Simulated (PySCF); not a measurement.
Species: C3H3O2 (charge -1).
Numbering: `[O:1]=[CH:2]/[CH:3]=[CH:4]\[O-:5]` (hydrogens: H6 on C2; H7 on C3; H8 on C4)

Theory: PBE0-D3(BJ)/def2-TZVP geometry optimisation, gas phase in PySCF 2.14.0.

(1) What internal coordinates does the optimisation give?

Answers

(1) 
```tsv
bond	length (Å)	order
O1=C2, C4–O5	1.239	double/single
C2–C3, C3=C4	1.408	single/double
C2–H6	1.113	single
C3–H7	1.087	single
C4–H8	1.124	single
```

Bonds in one row agree within 0.01 Å and their mean is given. Orders are formal, as drawn. A selection of angles:
```tsv
angle	degrees
O1–C2–C3	127.6
O1–C2–H6	118.9
C3–C2–H6	113.5
C2–C3–C4	124.1
C2–C3–H7	118.2
C3–C4–O5	129.9
O5–C4–H8	117.4
```

Torsions: O1–C2–C3–C4 180° (antiperiplanar); C2–C3–C4–O5 0° (synperiplanar).

The 5 heavy atoms lie in one plane (0.000 Å rms). Of the pairs four or more bonds apart, O5···H6 is among the closest relative to their van der Waals radii: 2.66 Å, 98 % of the sum of Bondi's values. C3 (carbon bonded to 2 C and H) is planar (angles 124.1°, 118.2° and 117.7°, sum 360.0°, 0.00 Å off the plane of its three neighbours). C2 (carbon bonded to C, O and H) is planar (angles 127.6°, 118.9° and 113.5°, sum 360.0°, 0.00 Å off the plane of its three neighbours).

Point group: Cs (tolerance 0.08 Å). No frequency check. Isolated species at its PBE0-D3(BJ)/def2-TZVP geometry (one conformer only).

The PBE0-D3(BJ)/def2-TZVP geometry optimisation behind this (8 atoms in its input) took 30 s of wall time on one thread of Arm Neoverse V1, with a peak memory of 0.68 GiB. The host was shared with other jobs, which can slow a run.
